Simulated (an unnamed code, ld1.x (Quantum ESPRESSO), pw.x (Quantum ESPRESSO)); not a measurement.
**At (bcc): variants of one TM potential in the solid**

* Element: At
* Generator: ld1.x (Quantum ESPRESSO) 7.5
* Type: norm-conserving Troullier–Martins (Kleinman–Bylander form)
* Functional: PBEsol
* Relativity: scalar-relativistic
* Frozen core: [Xe] 4f14
* Valence charge: 17
* Reference configuration: 5d10 6s2 6p5
* Partial waves: 6s (bound): rc 1.45 bohr; 5d (bound): rc 1.90 bohr; 6p (bound): rc 1.85 bohr
* Local potential: the p channel
* Core correction: a·sin(br)/r model core, default radius (core density twice the valence density)

Crystal test: bcc At in pw.x 7.5, no spin, 11³ k-points, Fermi–Dirac smearing 0.01 Ry, cutoffs set for each file from its atomic test. The reference is all-electron LAPW (unnamed code) with the same functional, mesh and smearing; V0 and B0 come from Birch–Murnaghan fits to the pressures at five volumes. Errors are pseudo minus all-electron; Δ is the rms difference of the E(V) curves that follow from these fits, minima aligned, over ±6 % about the mean V0. Mesh and smearing are coarse, so the numbers serve the comparison and aren't converged zero-temperature values; the lattice is a test structure that the element need not adopt.

All-electron: a0 = 4.199 Å (V0 = 37.02 Å³/atom), B0 = 30.7 GPa.

Base: This is a poor potential for the solid. The free energy does not fall steadily as the cutoff rises, most likely since the density grid, which shrinks with it, is too coarse for the model core; the lower cutoffs are not converged. The logarithmic derivative shows an extra or strongly shifted pseudo pole above the reference energy (s near -0.37 Ry).

2 further variants are left out: they gave no file fit for a test, a broken result, the same result as the base, or pressures whose basis-set error rivals the error shown.

A dash in a converged row means that the minimum lies outside the volumes sampled.

```csv
change,cutoffs (Ry),pw.x,a0 (Å),a0 error (%),B0 error (%),Δ (meV/atom),mean pressure error (GPa)
base,170/680,converged,4.159,-0.97,+13.9,7.6,-0.93
"core [Xe] 4f14 5d10, valence charge 7; reference 6s1.5 6p5.5; waves now 6p (bound): rc 1.90 bohr; 6s (bound): rc 1.65 bohr; local potential the s channel; core correction a·sin(br)/r model core inside 1.65 bohr",85/340,converged,–,–,–,–,-8.67
core correction none,170/680,converged,4.152,-1.13,+18.1,9.0,-1.12
```

Problem. Give the row for: local potential the s channel.

Solution. pw.x: converged; mean pressure error (GPa): +0.42; a0 (Å): 4.218; a0 error (%): +0.45; B0 error (%): -2.7; Δ (meV/atom): 3.3.

Timing: 4 of the runs behind this took 1.4 to 3.5 s of wall time each, on one thread of Arm Neoverse V2. The hosts were shared with other jobs, which can slow a run.
